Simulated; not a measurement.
A run for the program: R-B97M-V/def2-TZVPPD on PH3 (SMILES P) with ghost functions. Files ending in .json are basis or fitting sets from the Basis Set Exchange.

Input:
```yaml
crystal:
  periodic: [false, false, false]
  atoms:
    - {symbol: P, position_ang: [0.02480297, 0.10778945, 3.54633530]}
    - {symbol: H, position_ang: [1.11992599, 0.63261306, 2.81301834]}
    - {symbol: H, position_ang: [0.01641772, -1.11084571, 2.82014487]}
    - {symbol: H, position_ang: [-0.93879095, 0.71416480, 2.70011714]}
basis:
  gaussian:
    orbitals: def2-TZVPPD.json
    ghost_atoms:
      - {symbol: N, position_ang: [0.64685212, -0.21103397, -0.51132429]}
      - {symbol: N, position_ang: [-0.33486306, 0.26386645, -0.48760990]}
hamiltonian:
  xc: {name: B97M-V}
scf: {lower_state_search: off}
```

Question: Give the final energy of this run.

Answer: -343.0636 hartree.
